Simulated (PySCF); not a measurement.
Molecule: SMILES C(=C)OC=O, C₃H₄O₂.

Molfile (atoms numbered from 1):
```
C3H4O2
     RDKit          3D

  9  8  0  0  0  0  0  0  0  0999 V2000
   -1.6875    0.4814    0.1997 C   0  0  0  0  0  0  0  0  0  0  0  0
   -0.5313   -0.1719    0.1700 C   0  0  0  0  0  0  0  0  0  0  0  0
    0.6466    0.4990    0.3850 O   0  0  0  0  0  0  0  0  0  0  0  0
    1.7968   -0.1954    0.3326 C   0  0  0  0  0  0  0  0  0  0  0  0
    1.8975   -1.3658    0.1213 O   0  0  0  0  0  0  0  0  0  0  0  0
   -1.7263    1.5558    0.3912 H   0  0  0  0  0  0  0  0  0  0  0  0
   -2.6178   -0.0614    0.0309 H   0  0  0  0  0  0  0  0  0  0  0  0
   -0.4166   -1.2425   -0.0159 H   0  0  0  0  0  0  0  0  0  0  0  0
    2.6385    0.5007    0.5213 H   0  0  0  0  0  0  0  0  0  0  0  0
  1  2  2  0
  2  3  1  0
  3  4  1  0
  4  5  2  0
  1  6  1  0
  1  7  1  0
  2  8  1  0
  4  9  1  0
M  END
```

Spin–spin couplings on one PBE0-D3(BJ)/def2-SVP geometry, PySCF, gas phase, non-relativistic, equivalent pairs averaged; isotopes 1H; functional B3LYP.

Reference values (Hz): 3J(H8,H7) = 6.4 (measured; solution (compiled); Pretsch, Buehlmann, Badertscher, Structure Determination of Organic Compounds, 4th ed., Springer 2009); 3J(H8,H6) = 13.9 (measured; solution (compiled); Pretsch, Buehlmann, Badertscher, Structure Determination of Organic Compounds, 4th ed., Springer 2009); 2J(H6,H7) = -1.7 (measured; solution (compiled); Pretsch, Buehlmann, Badertscher, Structure Determination of Organic Compounds, 4th ed., Springer 2009).

**Question.** How do the couplings (Hz) change with the basis set? Times are CPU seconds on shared hosts with different chips, so compare them loosely. Far from the basis limit: 6-31G-J, pcJ-0, 6-31G*, def2-TZVP, cc-pVTZ.

**Answer.** 
```tsv
basis set	functions	3J(H8,H7)	3J(H8,H6)	2J(H6,H7)	mean abs. error	core-s
6-31G-J	76	8.3	15.1	-3.4	1.6	4.6
pcJ-0	77	6.4	14.4	-1.4	0.3	4.5
6-31G*	78	6.6	13.2	-2.9	0.7	4.8
pcJ-1	175	7.5	15.8	-0.6	1.4	23
def2-TZVP	179	5.8	13.2	0.6	0.8	13
cc-pVTZ	206	5.9	12.9	0.5	0.9	16
aug-cc-pVTZ-J	310	7.9	16.2	0.0	1.8	31
```

Errors compare magnitudes, without vibrational corrections, and the largest couplings weigh most in the mean. Closest: pcJ-0; furthest: aug-cc-pVTZ-J.

The Fermi-contact term samples the wavefunction at the nucleus, which is why sets with added tight s functions (names with J) are made for couplings. Agreement of an ordinary basis with the reference is then largely a cancellation of errors.
